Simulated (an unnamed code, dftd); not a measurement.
System: C₃H₅, charge 0, doublet. C3H5 (SMILES [CH]=CC, doublet).
B3LYP-D3(BJ)/def2-TZVP minimum from the unnamed code:
```xyz
8

C      1.3359     0.1766     0.0081
C      0.0582     0.4385    -0.0081
H      2.2670     0.7199     0.0055
H     -0.2541     1.4885    -0.0315
C     -1.0550    -0.5714     0.0021
H     -0.6648    -1.5877     0.0255
H     -1.6988    -0.4243     0.8731
H     -1.6836    -0.4589    -0.8851
```
Charge 0, spin multiplicity 2.

Quantity: enthalpy of formation at 298 K (by atomisation, with harmonic B3LYP-D3(BJ) thermal terms and the atoms' measured values of the G2/97 table; no spin-orbit terms), in kcal/mol. Radicals and triplets start from unrestricted determinants; spin-orbit coupling is neglected. Cores are frozen in correlated methods. Rows without X2C or -DK are non-relativistic. CBS(X,Y): correlation extrapolated as X^-3, Hartree-Fock from the larger set. A bracket is a step between two methods taken in the basis named. Functionals run without relativity, which enters their misses. 'core' is core correlation in cc-pwCVTZ, 'X2C' scalar relativity in cc-pVTZ-DK, both at CCSD(T). For partners of very few electrons the exact lower level stands in for a higher one. The UHF reference of C3H5 ([CH]=CC, doublet) is spin-contaminated (<S^2> up to 0.18 over the pure value in the sets run).

```csv
level,program,enthalpy of formation at 298 K (kcal/mol),difference against the last row
HF/cc-pVTZ,unnamed code,243.2,180.1
PBE-D4/def2-TZVPD,unnamed code + dftd4,45.3,-17.8
PBE0/def2-TZVPD,unnamed code,58.6,-4.5
CAM-B3LYP/def2-TZVPD,unnamed code,62.1,-1.0
MP2/cc-pVQZ,unnamed code,71.0,7.9
CCSD(T)/aug-cc-pVDZ,unnamed code,113.9,50.8
"CCSD(T)/CBS(cc-pVTZ,cc-pVQZ)",unnamed code,66.6,3.5
CCSDT(Q)/cc-pVDZ,unnamed code,117.0,53.9
"CCSD(T)/CBS(cc-pVTZ,cc-pVQZ) + [CCSDT(Q) - CCSD(T)]/cc-pVDZ + core + X2C",unnamed code,63.1,0.0
```
